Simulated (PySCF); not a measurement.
Gas-phase reaction: 4 SiH4 + 2 C4H6 (cyclic) = H3SiCCH + 3 ethylsilane

Computed with PySCF (xtb for GFN2) and rigid-rotor harmonic-oscillator thermochemistry at 1 bar. † marks an energy on the PBE0/def2-TZVP geometry and frequencies; other levels use their own. CCSD(T) freezes the core. 6-31G* has spherical d functions here. All species are closed-shell singlets. B3LYP is the form with VWN-RPA correlation. CCSD(T) isn't extrapolated to the basis-set limit; its ΔH°(298 K) is -275.7 kJ in def2-SVP and -309.9 kJ in def2-TZVPP. The harmonic model lacks anharmonicity and excited electronic states, which grow with temperature; levels with a mode under 35 cm⁻¹ are left out. Internal rotation in ethylsilane is treated as a harmonic vibration of one conformer, which makes the entropy rough.

ΔH° and ΔS° at 298 K: B3LYP/def2-TZVP† -291 kJ, -180 J/K; CCSD(T)/def2-SVP† -276 kJ, -180 J/K; CCSD(T)/def2-TZVPP† -310 kJ, -180 J/K; GFN2-xTB -58 kJ, -175 J/K; HF/6-31G* -289 kJ, -185 J/K; HF/def2-TZVP† -288 kJ, -180 J/K.

### Question
With the heat capacities included, give log10 K (1 bar) at 800, 1200, 1600, 1800, 2500 K from B3LYP/def2-TZVP†, CCSD(T)/def2-SVP†, CCSD(T)/def2-TZVPP†, GFN2-xTB, HF/6-31G*, HF/def2-TZVP†.

### Answer
```tsv
T (K)	B3LYP/def2-TZVP†	CCSD(T)/def2-SVP†	CCSD(T)/def2-TZVPP†	GFN2-xTB	HF/6-31G*	HF/def2-TZVP†
800	10.1	9.1	11.4	-4.9	9.8	10.0
1200	4.2	3.5	5.0	-5.8	3.9	4.1
1600	1.3	0.8	1.9	-6.2	1.0	1.2
1800	0.4	-0.1	0.9	-6.3	0.1	0.3
2500	-1.6	-1.9	-1.2	-6.4	-1.9	-1.7
```
